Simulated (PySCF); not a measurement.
Input for PySCF: R-MP2/6-31G* on C3H8 (SMILES CCC), a point of a bond scan (R = 2.061 Å).

```python
from pyscf import gto, scf, dft, mp
from pyscf.data.elements import chemcore

mol = gto.M(
    atom='''
    C     1.19222135    0.50352766   -0.08927331
    C    -0.26537686   -0.95119540   -0.01351309
    C    -1.66971975   -0.37252951    0.13826356
    H     2.18797648    0.06942217   -0.19783806
    H     1.02866630    1.17849944   -0.93317482
    H     1.18947642    1.10871673    0.82080666
    H    -0.05932506   -1.63003158    0.81943510
    H    -0.21888186   -1.56079275   -0.92087623
    H    -2.42631045   -1.15858396    0.17635657
    H    -1.75388464    0.21630682    1.05515775
    H    -1.91469476    0.28608953   -0.69882373
    ''',
    basis='6-31g*',
    cart=True,
    charge=0, spin=0, verbose=3, max_memory=1800)
mf = scf.RHF(mol)
mf.conv_tol = 1e-8
mf.max_cycle = 100
mf.kernel()
if not mf.converged:
    mf = mf.newton().run(mf.mo_coeff, mf.mo_occ)
pt = mp.MP2(mf, frozen=chemcore(mol)).run()
```

The log:

```
converged SCF energy = -118.188045553605
E(RMP2) = -118.588715130647  E_corr = -0.400669577042686
E(SCS-RMP2) = -118.593378269031  E_corr = -0.405332715425883
```

The run converged.

Cost: roughly 0.5 core-seconds.
